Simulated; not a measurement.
## A substitution series on C: H to CH3

On one C centre that keeps NH2, n of the H ligands are replaced by CH3. The dipole moment y in D at wB97M-V/def2-TZVPP. Shapes, held fixed at every level: PBE0-D4/def2-TZVP. Flexible molecules stand in one conformer, not always the lowest. Programs: an electronic-structure code.

| molecule | n | y (D) |
| --- | --- | --- |
| CH5N | 0 | 1.31 |
| C2H7N | 1 | ? |
| C3H9N | 2 | 1.26 |
| C4H11N | 3 | 1.19 |

Question: Fit y = c + s·n to the known rows and predict C2H7N.

Answer: 
1. Means of the 3 rows: n = 1.66667, y = 1.253.
2. Σ(Δn)² = 4.6667, Σ(Δn·Δy) = -0.17667, so the slope is -0.17667/4.6667 = -0.037858.
3. Intercept: 1.253 − (-0.037858) × 1.66667 = 1.316. The largest residual of the fit is 0.020.
4. C2H7N: 1.316 + (-0.037858) × 1 = 1.28 D.

The run gave 1.30 D, so the prediction is off by -0.02 D, about the scatter of the fit. The steps per swap are uneven (-0.01, -0.04, -0.07), so a line is a poor model. Dipoles add as vectors. Other levels give for C2H7N: PBE-D4/def2-TZVPP 1.21; B3LYP-D4/def2-TZVPP 1.27 D.

Run times: 12 timed runs behind this (inputs of 7 to 16 atoms) needed 1.1 to 19 s of wall time each (median 3.7 s), on 2 to 4 threads of Arm Neoverse V2 (where recorded). Some hosts were shared with other jobs. The program was a development build.
